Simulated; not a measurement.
Results of r²SCAN (plane waves, PAW) for hcp Cd.

Numerical settings: plane-wave cutoff 600 eV, 24×24×12 k mesh (along the axes of the cell as run), Fermi–Dirac smearing of a width set by the program, scalar-relativistic PAW data made under PBE.

Computed at the level's own relaxed cell.

Hill averages of the elastic tensor: K = 48.6 GPa, G = 24.7 GPa. Volume 21.985 Å³/atom, mean atomic mass 112.411 u.

Question: Work out the density, the sound velocities of a polycrystal and the elastic Debye temperature, and Pugh's ratio at this level.

Answer: ρ = 1.66054 × 112.411/21.985 = 8.490 g/cm³. v_l = √[(K + 4G/3)/ρ] = 3.099 km/s and v_t = √(G/ρ) = 1.706 km/s. The mean follows from 3/v_m³ = 1/v_l³ + 2/v_t³: v_m = 1.901 km/s. Θ_D = (ħ/k_B) v_m (6π²/V)^(1/3) = 76.38 K Å s/km × 1.901 × 1.3914 Å⁻¹ = 202 K, counting all atoms of the cell. K/G = 1.97, to be set beside Pugh's rough bound of 1.75 between brittle and ductile metals.
